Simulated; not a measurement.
Pulling on the C1–C2 bond in C2H6 (SMILES CC) (multiplicity 1 held, fragments rigid). Energies count from the point at 1.526 Å.
Geometry at that point (charge 0, multiplicity 1):
```xyz
8

C     -0.7587     0.0812    -0.0131
C      0.7587    -0.0812     0.0131
H     -1.2187    -0.6010    -0.7308
H     -1.0444     1.0969    -0.2942
H     -1.1970    -0.1254     0.9654
H      1.0444    -1.0969     0.2942
H      1.2187     0.6010     0.7308
H      1.1970     0.1254    -0.9654
```

Signs of static correlation in cc-pVTZ, with CASSCF(2,2), from runs.

| R (Å) | T1 of restricted CCSD | ⟨S²⟩ of UHF | largest double amplitude of restricted CCSD | weight of the CASSCF reference in MRCISD | CASSCF natural occupations |
|---|---|---|---|---|---|
| 1.221 | 0.008 | 0.000 | 0.019 | 0.903 | 1.99 0.01 |
| 1.374 | 0.008 | 0.000 | 0.021 | 0.902 | 1.99 0.01 |
| 1.526 | 0.008 | 0.000 | 0.032 | 0.901 | 1.98 0.02 |
| 1.679 | 0.008 | 0.000 | 0.037 | 0.900 | 1.97 0.03 |
| 1.831 | 0.008 | 0.000 | 0.054 | 0.899 | 1.96 0.04 |
| 2.060 | 0.009 | 0.000 | ? | 0.899 | 1.92 0.08 |
| 2.289 | 0.011 | 0.452 | 0.132 | 0.898 | 1.86 0.14 |
| 2.671 | 0.018 | 0.833 | ? | 0.899 | 1.69 0.31 |
| 3.052 | 0.025 | 0.954 | 0.387 | 0.900 | 1.48 0.52 |
| 3.510 | 0.032 | 0.999 | 0.526 | 0.900 | 1.28 0.72 |
| 4.121 | 0.038 | 1.013 | 0.661 | 0.900 | 1.12 0.88 |
| 4.884 | 0.038 | 1.016 | 0.748 | 0.901 | 1.04 0.96 |

Complete the blanks.


- 2.060, largest double amplitude of restricted CCSD: 0.064
- 2.671, largest double amplitude of restricted CCSD: 0.261

Doubts at one or more of the structures used: a restricted determinant that unrestricted orbitals would lower (R-CCSD(T)/cc-pVTZ); other coupled-cluster roots lie near (R-CCSD(T)/cc-pVTZ); a spin-contaminated determinant (U-CCSD(T)/cc-pVTZ); T1 above 0.05 (U-CCSD(T)/cc-pVTZ).
